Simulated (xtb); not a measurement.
# GFN2-xTB run of C3H5OS+ (SMILES CSCC#[O+]), part 2 of 2

xtb 6.7.1. The steps go on from the part before.

## (3) The triplet at the same level

detailed.inp

```
$chrg 1
$spin 2
$end
```

coord

```
$coord
     -2.000596356358     -2.096556648966     -0.173344577412  c
     -0.212348524624     -0.366928121619      2.171786645987  s
      2.400897041337      0.972755419912      0.205791174972  c
      0.638954197258      2.931116397385      0.030519076913  c
     -0.637215649224      4.629394368324     -0.297272816665  o
     -2.867168065327     -0.835523508742     -1.541052757371  h
     -0.795385725855     -3.485675425917     -1.088047610776  h
     -3.481329055831     -3.070332520986      0.870899181795  h
      2.875256093141     -0.058638201647     -1.513689523086  h
      4.078973840005      1.380388242255      1.334430102904  h
$end
```

Started as:

```bash
$ xtb --json --input detailed.inp --grad --gfn 2 -- coord | tee run.log
```

The program printed:

```text
* xtb version 6.7.1
   ID    Z sym.   atoms
    1    6 c      1, 3, 4
    2   16 s      2
    3    8 o      5
    4    1 h      6-10

           -------------------------------------------------
          |                Calculation Setup                |
           -------------------------------------------------

          program call               : xtb --json --input detailed.inp --grad --gfn 2 -- coord
          coordinate file            : coord
          omp threads                :                     1

           -------------------------------------------------
          |                 G F N 2 - x T B                 |
           -------------------------------------------------

      * Hamiltonian:
        H0-scaling (s, p, d)           1.850000    2.230000    2.230000
        zeta-weighting                 0.500000
      * Dispersion:
        s8                             2.700000
        a1                             0.520000
        a2                             5.000000
        s9                             5.000000
      * Repulsion:
        kExp                           1.500000    1.000000
        rExp                           1.000000
      * Coulomb:
        alpha                          2.000000
        third order                    shell-resolved
        anisotropic                    true
        a3                             3.000000
        a5                             4.000000
        cn-shift                       1.200000
        cn-exp                         4.000000
        max-rad                        5.000000

          ...................................................
          :                      SETUP                      :
          :.................................................:
          :  # basis functions                  31          :
          :  # atomic orbitals                  30          :
          :  # shells                           16          :
          :  # electrons                        28          :
          :  max. iterations                   250          :
          :  Hamiltonian                  GFN2-xTB          :
          :  restarted?                      false          :
          :  GBSA solvation                  false          :
          :  PC potential                    false          :
          :  electronic temp.          300.0000000     K    :
          :  accuracy                    1.0000000          :
          :  -> integral cutoff          0.2500000E+02      :
          :  -> integral neglect         0.1000000E-07      :
          :  -> SCF convergence          0.1000000E-05 Eh   :
          :  -> wf. convergence          0.1000000E-03 e    :
          :  Broyden damping             0.4000000          :
          :  net charge                          1          :
          :  unpaired electrons                  2          :
          ...................................................

 iter      E             dE          RMSdq      gap      omega  full diag
   1    -15.8177855 -0.158178E+02  0.442E+00    0.48       0.0  T
   2    -15.8110176  0.676791E-02  0.329E+00    0.36       1.0  T
   3    -15.8044286  0.658897E-02  0.223E+00    0.77       1.0  T
   4    -15.8318181 -0.273895E-01  0.615E-01    0.38       1.0  T
   5    -15.8319649 -0.146794E-03  0.375E-01    0.39       1.0  T
   6    -15.8312539  0.710991E-03  0.405E-01    0.36       1.0  T
   7    -15.8322572 -0.100337E-02  0.716E-02    0.38       1.0  T
   8    -15.8322741 -0.168147E-04  0.318E-02    0.38       1.0  T
   9    -15.8322771 -0.304869E-05  0.145E-02    0.38       2.2  T
  10    -15.8322781 -0.102572E-05  0.370E-03    0.38       8.5  T
  11    -15.8322781  0.125843E-08  0.186E-03    0.38      17.0  T
  12    -15.8322781  0.140248E-07  0.229E-03    0.38      13.8  T
  13    -15.8322782 -0.295322E-07  0.311E-04    0.38     101.8  T
  14    -15.8322782 -0.489385E-09  0.820E-05    0.38     385.7  T

   *** convergence criteria satisfied after 14 iterations ***

         #    Occupation            Energy/Eh            Energy/eV
      -------------------------------------------------------------
         1        2.0000           -0.9825254             -26.7359
       ...           ...                  ...                  ...
         9        2.0000           -0.7220100             -19.6469
        10        2.0000           -0.7197299             -19.5848
        11        2.0000           -0.7060197             -19.2118
        12        2.0000           -0.6870575             -18.6958
        13        2.0000           -0.6748176             -18.3627
        14        1.0000           -0.6214369             -16.9102
        15        0.9994           -0.4564134             -12.4196 (HOMO)
        16        0.0006           -0.4424673             -12.0401 (LUMO)
        17                         -0.4223025             -11.4914
        18                         -0.3910718             -10.6416
        19                         -0.2319338              -6.3112
        20                         -0.2267418              -6.1700
       ...                                ...                  ...
        30                          0.8750954              23.8126
      -------------------------------------------------------------
                  HL-Gap            0.0139461 Eh            0.3795 eV
             Fermi-level           -0.5487838 Eh          -14.9332 eV

 transition dipole moment (au) for excitation:          14          15
     X       Y       Z
   0.0404   0.1173  -0.0913  total (au/Debye):    0.154   0.392
 dE (eV)             :    4.491
 oscillator strength :  0.36912E-02

 SCC (total)                   0 d,  0 h,  0 min,  0.006 sec
 SCC setup                      ...        0 min,  0.000 sec (  1.093%)
 Dispersion                     ...        0 min,  0.000 sec (  0.652%)
 classical contributions        ...        0 min,  0.000 sec (  0.234%)
 integral evaluation            ...        0 min,  0.001 sec ( 13.023%)
 iterations                     ...        0 min,  0.003 sec ( 46.275%)
 molecular gradient             ...        0 min,  0.001 sec ( 23.645%)
 printout                       ...        0 min,  0.001 sec ( 14.966%)

         :::::::::::::::::::::::::::::::::::::::::::::::::::::
         ::                     SUMMARY                     ::
         :::::::::::::::::::::::::::::::::::::::::::::::::::::
         :: total energy             -15.637395198792 Eh    ::
         :: gradient norm              0.120651454107 Eh/a0 ::
         :: HOMO-LUMO gap              0.379491640931 eV    ::
         ::.................................................::
         :: SCC energy               -15.832274061353 Eh    ::
         :: -> isotropic ES            0.114988394941 Eh    ::
         :: -> anisotropic ES         -0.006140398596 Eh    ::
         :: -> anisotropic XC          0.008224731539 Eh    ::
         :: -> dispersion             -0.005032958335 Eh    ::
         :: repulsion energy           0.194878862561 Eh    ::
         :: add. restraining           0.000000000000 Eh    ::
         :: total charge               1.000000000000 e     ::
         :::::::::::::::::::::::::::::::::::::::::::::::::::::

           -------------------------------------------------
          |                Property Printout                |
           -------------------------------------------------

    * Orbital Energies and Occupations

         #    Occupation            Energy/Eh            Energy/eV
      -------------------------------------------------------------
         1        2.0000           -0.9825254             -26.7359
       ...           ...                  ...                  ...
         3        2.0000           -0.8725029             -23.7420
         4        2.0000           -0.8167806             -22.2257
         5        2.0000           -0.7985302             -21.7291
         6        2.0000           -0.7864779             -21.4012
         7        2.0000           -0.7832705             -21.3139
         8        2.0000           -0.7415652             -20.1790
         9        2.0000           -0.7220100             -19.6469
        10        2.0000           -0.7197299             -19.5848
        11        2.0000           -0.7060197             -19.2118
        12        2.0000           -0.6870575             -18.6958
        13        2.0000           -0.6748176             -18.3627
        14        1.0000           -0.6214369             -16.9102
        15        0.9994           -0.4564134             -12.4196 (HOMO)
        16        0.0006           -0.4424673             -12.0401 (LUMO)
        17                         -0.4223025             -11.4914
        18                         -0.3910718             -10.6416
        19                         -0.2319338              -6.3112
        20                         -0.2267418              -6.1700
        21                         -0.1771807              -4.8213
        22                         -0.1463314              -3.9819
        23                         -0.0604330              -1.6445
        24                         -0.0522812              -1.4226
        25                          0.0088875               0.2418
        26                          0.0320275               0.8715
       ...                                ...                  ...
        30                          0.8750954              23.8126
      -------------------------------------------------------------
                  HL-Gap            0.0139461 Eh            0.3795 eV
             Fermi-level           -0.5487838 Eh          -14.9332 eV

     #   Z          covCN         q      C6AA      α(0)
     1   6 c        3.745    -0.156    23.594     6.929
     2  16 s        2.764     0.431   124.701    18.795
     3   6 c        3.792    -0.086    22.148     6.702
     4   6 c        2.666     0.199    23.756     7.975
     5   8 o        0.856    -0.119    16.797     5.495
     6   1 h        0.925     0.151     1.384     1.840
     7   1 h        0.925     0.143     1.439     1.876
     8   1 h        0.925     0.139     1.472     1.897
     9   1 h        0.924     0.141     1.454     1.886
    10   1 h        0.924     0.156     1.350     1.817

 Mol. C6AA /au·bohr⁶  :       1262.738197
 Mol. C8AA /au·bohr⁸  :      37732.967253
 Mol. α(0) /au        :         55.210787

Wiberg/Mayer (AO) data.
largest (>0.10) Wiberg bond orders for each atom

 ---------------------------------------------------------------------------
     #   Z sym  total        # sym  WBO       # sym  WBO       # sym  WBO
 ---------------------------------------------------------------------------
     1   6 c    3.946 --     2 s    1.057     8 h    0.956     7 h    0.929
                             6 h    0.910
     2  16 s    2.656 --     1 c    1.057     3 c    0.869     4 c    0.404
                             5 o    0.193
     3   6 c    3.937 --     4 c    1.118    10 h    0.919     9 h    0.914
                             2 s    0.869
     4   6 c    3.697 --     5 o    2.091     3 c    1.118     2 s    0.404
     5   8 o    2.440 --     4 c    2.091     2 s    0.193
     6   1 h    0.975 --     1 c    0.910
     7   1 h    0.979 --     1 c    0.929
     8   1 h    0.981 --     1 c    0.956
     9   1 h    0.978 --     3 c    0.914
    10   1 h    0.974 --     3 c    0.919
 ---------------------------------------------------------------------------

Topologies differ in total number of bonds
Writing topology from bond orders to xtbtopo.mol

molecular dipole:
                 x           y           z       tot (Debye)
 q only:        0.231      -0.725       0.715
   full:        0.330      -0.798       0.496       2.531
molecular quadrupole (traceless):
                xx          xy          yy          xz          yz          zz
 q only:        3.135       4.498      -2.579       0.443       0.647      -0.557
  q+dip:        4.340       4.533      -3.056       0.713       1.423      -1.284
   full:        4.154       5.307      -3.143       0.374       1.038      -1.012

           -------------------------------------------------
          | TOTAL ENERGY              -15.637395198792 Eh   |
          | GRADIENT NORM               0.120651454107 Eh/α |
          | HOMO-LUMO GAP               0.379491640931 eV   |
           -------------------------------------------------

------------------------------------------------------------------------
------------------------------------------------------------------------
 total:
 * wall-time:     0 d,  0 h,  0 min,  0.013 sec
 *  cpu-time:     0 d,  0 h,  0 min,  0.013 sec
 * ratio c/w:     1.000 speedup
 SCF:
 * wall-time:     0 d,  0 h,  0 min,  0.006 sec
 *  cpu-time:     0 d,  0 h,  0 min,  0.006 sec
 * ratio c/w:     1.000 speedup
```

Standard error:

```text
normal termination of xtb
```

Run time: 0.034 s. Hardware: 1 thread of Intel Xeon Platinum 8488C (Sapphire Rapids), shared host.

## (4) Outcome

This closing draws on all 2 parts.

At GFN2-xTB:

| quantity | value |
| --- | --- |
| singlet: total energy | -15.77471 Eh |
| singlet: HOMO energy | -16.40 eV |
| singlet: LUMO energy | -13.69 eV |
| singlet: HOMO–LUMO gap | 2.71 eV |
| singlet: dispersion energy | -13.12 kJ/mol |
| singlet: largest force on an atom | 0.029 eV/Å |
| singlet: mean polarisability (D4 model) | 55.2 bohr³ |
| triplet: total energy | -15.63740 Eh |
| triplet: HOMO energy (partly filled) | -12.42 eV |
| triplet: LUMO energy | -12.04 eV |
| triplet: dispersion energy | -13.21 kJ/mol |
| triplet: largest force on an atom | 4.840 eV/Å |
| triplet: mean polarisability (D4 model) | 55.2 bohr³ |
| vertical energy of the triplet above the singlet | 3.736 eV |

What this shows: The method runs without spin polarisation, so open shells lack the exchange term that lowers high spin: such gaps come out too high and can have the wrong sign. At this shape the triplet lies 3.74 eV (361 kJ/mol) above the singlet. Mulliken charges (singlet) run from -0.12 on C1 to +0.30 on C4. Mulliken charges (triplet) run from -0.16 on C1 to +0.43 on S2.
